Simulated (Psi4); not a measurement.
# BOF (fluoro(oxo)borane): r2SCAN/cc-pVTZ

What is the vertical singlet–triplet gap of BOF (fluoro(oxo)borane) at r2SCAN/cc-pVTZ? 

Program for the calculation: Psi4 1.11.

5 further runs of the same task are left out: 5 that didn't finish.

## Step 1: The structure to begin with

BOF has 3 atoms, charge 0, and is taken as a singlet. SMILES: `O=BF`. The shape is that of a PBE0-D4/def2-TZVP optimisation.

Bond lengths: O1–B2 1.206 Å, B2–F3 1.282 Å. Angles: O1–B2–F3 180.0°.

## Step 2: A single-point energy at r2SCAN/cc-pVTZ

bfo.in

```
memory 1.6 GB

molecule {
  0 1
  O      0.983100    -0.565100     0.479900
  B      0.020300    -0.011600     0.009900
  F     -1.003400     0.576800    -0.489800
  units angstrom
  symmetry c1
  no_reorient
  no_com
}

set {
  basis cc-pVTZ
  puream true
  e_convergence 1e-09
  d_convergence 1e-08
  scf_type pk
  dft_radial_points 99
  dft_spherical_points 590
}

e_tot, wfn = energy("r2scan", return_wfn=True)
```

Launch:

```
$ psi4 -i bfo.in -o bfo.out -n 1
```

bfo.out:

```text
Psi4 1.11 release

   => Loading Basis Set <=

    Name: CC-PVTZ
    Role: ORBITAL
    Keyword: BASIS

         ---------------------------------------------------------
                                   SCF
                              RKS Reference
                        1 Threads,   1525 MiB Core
         ---------------------------------------------------------

  ==> Geometry <==

    Molecular point group: c1
    Full point group: C1

    Geometry (in Angstrom), charge = 0, multiplicity = 1:

       Center              X                  Y                   Z               Mass
    ------------   -----------------  -----------------  -----------------  -----------------
         O            0.983100000000    -0.565100000000     0.479900000000    15.994914619570
         B            0.020300000000    -0.011600000000     0.009900000000    11.009305360000
         F           -1.003400000000     0.576800000000    -0.489800000000    18.998403162730

  Running in c1 symmetry.

  Rotational constants: A = 352427612.54613  B =      0.31066  C =      0.31066 [cm^-1]
  Rotational constants: A = 10565514023227.65234  B =   9313.37811  C =   9313.37811 [MHz]
  Nuclear repulsion =   51.438950129702292

  Charge       = 0
  Multiplicity = 1
  Electrons    = 22
  Nalpha       = 11
  Nbeta        = 11

  ==> Algorithm <==

  SCF Algorithm Type is PK.
  DIIS enabled.
  MOM disabled.
  Fractional occupation disabled.
  Guess Type is SAD.
  Energy threshold   = 1.00e-09
  Density threshold  = 1.00e-08
  Integral threshold = 1.00e-12

  ==> Primary Basis <==

  Basis Set: CC-PVTZ
    Blend: CC-PVTZ
    Number of shells: 30
    Number of basis functions: 90
    Number of Cartesian functions: 105
    Spherical Harmonics?: true
    Max angular momentum: 3

  ==> DFT Potential <==

   => LibXC <=

    Version 7.1.2

   => Composite Functional: R2SCAN <=

    r2SCAN Meta-GGA XC Functional  (0.1021/acs.jpclett.0c02405)

    Deriv               =              1
    GGA                 =           TRUE
    Meta                =           TRUE

    Exchange Hybrid     =          FALSE
    MP2 Hybrid          =          FALSE

   => Exchange Functionals <=

    1.0000   XC_MGGA_X_R2SCAN

   => Correlation Functionals <=

    1.0000   XC_MGGA_C_R2SCAN

   => LibXC Density Thresholds  <==

    XC_MGGA_C_R2SCAN:  1.00E-15
    XC_MGGA_X_R2SCAN:  1.00E-11

   => Molecular Quadrature <=

    Radial Scheme          =       TREUTLER
    Pruning Scheme         =           NONE
    Nuclear Scheme         =       TREUTLER

    Blocking Scheme        =         OCTREE
    BS radius alpha        =              1
    Pruning alpha          =              1
    Radial Points          =             99
    Spherical Points       =            590
    Total Points           =         169589
    Total Blocks           =           1313
    Max Points             =            256
    Max Functions          =             90
    Weights Tolerance      =       1.00E-15

  ==> Integral Setup <==

  Using in-core PK algorithm.
   Calculation information:
      Number of atoms:                   3
      Number of AO shells:              30
      Number of primitives:             78
      Number of atomic orbitals:       105
      Number of basis functions:        90

      Integral cutoff                 1.00e-12
      Number of threads:                 1

  Performing in-core PK
  Using 16773120 doubles for integral storage.
  We computed 107058 shell quartets total.
  Whereas there are 108345 unique shell quartets.

  ==> DiskJK: Disk-Based J/K Matrices <==

    J tasked:                  Yes
    K tasked:                   No
    wK tasked:                  No
    Memory [MiB]:              500
    Schwarz Cutoff:          1E-12

  Cached 50.0% of DFT collocation blocks in 0.458 [GiB].

  Minimum eigenvalue in the overlap matrix is 1.1065179899E-03.
  Reciprocal condition number of the overlap matrix is 2.6200335456E-04.
    Using symmetric orthogonalization.

  ==> Pre-Iterations <==

  SCF Guess: Superposition of Atomic Densities via on-the-fly atomic UHF (no occupation information).

   -------------------------
    Irrep   Nso     Nmo
   -------------------------
     A         90      90
   -------------------------
    Total      90      90
   -------------------------

  ==> Iterations <==

                        Total Energy        Delta E     RMS |[F,P]|

   @RKS iter SAD:  -199.39771806358289   -1.99398e+02   0.00000e+00
   @RKS iter   1:  -199.74956122244458   -3.51843e-01   9.27935e-03 DIIS/ADIIS
   @RKS iter   2:  -198.27290776975008    1.47665e+00   2.14157e-02 DIIS/ADIIS
   @RKS iter   3:  -199.95637645293891   -1.68347e+00   3.37636e-03 DIIS/ADIIS
   @RKS iter   4:  -199.98112238488062   -2.47459e-02   1.81899e-03 DIIS/ADIIS
   @RKS iter   5:  -199.98790862433620   -6.78624e-03   3.92016e-04 DIIS/ADIIS
   @RKS iter   6:  -199.98834046581800   -4.31841e-04   9.48393e-05 DIIS
   @RKS iter   7:  -199.98836913717309   -2.86714e-05   1.01415e-05 DIIS
   @RKS iter   8:  -199.98836939877523   -2.61602e-07   9.55452e-07 DIIS
   @RKS iter   9:  -199.98836940141445   -2.63921e-09   1.12743e-07 DIIS
   @RKS iter  10:  -199.98836940144986   -3.54134e-11   2.27964e-08 DIIS
   @RKS iter  11:  -199.98836940145111   -1.25056e-12   2.91572e-09 DIIS
  Energy and wave function converged.

  ==> Post-Iterations <==

   Electrons on quadrature grid:
      Ntotal   =   21.9999999244 ; deviation = -7.558e-08

    Orbital Energies [Eh]
    ---------------------

    Doubly Occupied:

       1A    -24.577514     2A    -18.961037     3A     -6.726276
       4A     -1.256021     5A     -0.961419     6A     -0.573496
       7A     -0.489859     8A     -0.489859     9A     -0.391459
      10A     -0.328082    11A     -0.328082

    Virtual:

      12A     -0.016285    13A      0.034345    14A      0.034345
      15A      0.172653    16A      0.192449    17A      0.192449
      18A      0.273036    19A      0.388040    20A      0.388040
      21A      0.618892    22A      0.627559    23A      0.639741
      24A      0.639741    25A      0.725452    26A      0.725452
      27A      0.843580    28A      0.863424    29A      0.863424
      30A      1.049180    31A      1.169511    32A      1.194064
      33A      1.239520    34A      1.239520    35A      1.349035
      36A      1.349036    37A      1.682204    38A      1.682204
      39A      1.717858    40A      1.717858    41A      1.728176
      42A      1.728176    43A      1.780771    44A      1.886629
      45A      1.886630    46A      1.916152    47A      1.916152
      48A      2.336929    49A      2.414035    50A      2.414035
      51A      2.634618    52A      2.683985    53A      2.683985
      54A      3.018977    55A      3.072958    56A      3.072958
      57A      3.575187    58A      4.101802    59A      4.101802
      60A      4.363231    61A      5.055541    62A      5.055541
      63A      5.187574    64A      5.250389    65A      5.250389
      66A      5.482705    67A      5.482706    68A      5.911420
      69A      5.911420    70A      5.968792    71A      6.418585
      72A      6.418589    73A      6.888882    74A      6.888882
      75A      6.943283    76A      6.957732    77A      6.957732
      78A      7.042294    79A      7.042298    80A      7.080826
      81A      7.195622    82A      7.195622    83A      7.707072
      84A      8.377080    85A      8.377086    86A      8.992025
      87A      8.992025    88A      8.996179    89A     10.945903
      90A     12.001872

    Final Occupation by Irrep:
              A
    DOCC [    11 ]
    NA   [    11 ]
    NB   [    11 ]

  @RKS Final Energy:  -199.98836940145111

   => Energetics <=

    Nuclear Repulsion Energy =             51.4389501297022917
    One-Electron Energy =                -377.7486758035037724
    Two-Electron Energy =                 149.3851914517558725
    DFT Exchange-Correlation Energy =     -23.0638351794055012
    Empirical Dispersion Energy =           0.0000000000000000
    VV10 Nonlocal Energy =                  0.0000000000000000
    Total Energy =                       -199.9883694014511093

Computation Completed

Properties will be evaluated at   0.000000,   0.000000,   0.000000 [a0]

Properties computed using the SCF density matrix

 Multipole Moments:

 ------------------------------------------------------------------------------------
     Multipole            Electronic (a.u.)      Nuclear  (a.u.)        Total (a.u.)
 ------------------------------------------------------------------------------------

 L = 1.  Multiply by 2.5417464519 to convert [e a0] to [Debye]
 Dipole X            :          1.3481303           -2.0112355           -0.6631052
 Dipole Y            :         -0.7760232            1.1572683            0.3812451
 Dipole Z            :          0.6580023           -0.9817127           -0.3237104
 Magnitude           :                                                    0.8305689

 ------------------------------------------------------------------------------------

	total time  =         17 seconds =       0.28 minutes

    Psi4 run time: 0:00:17.31
```

Run time: 19 s. Hardware: 1 thread of Intel Xeon Platinum 8223CL at 3.00GHz (Skylake/Cascade Lake), shared host; peak memory 0.82 GiB.

[end of part 1 of 2]
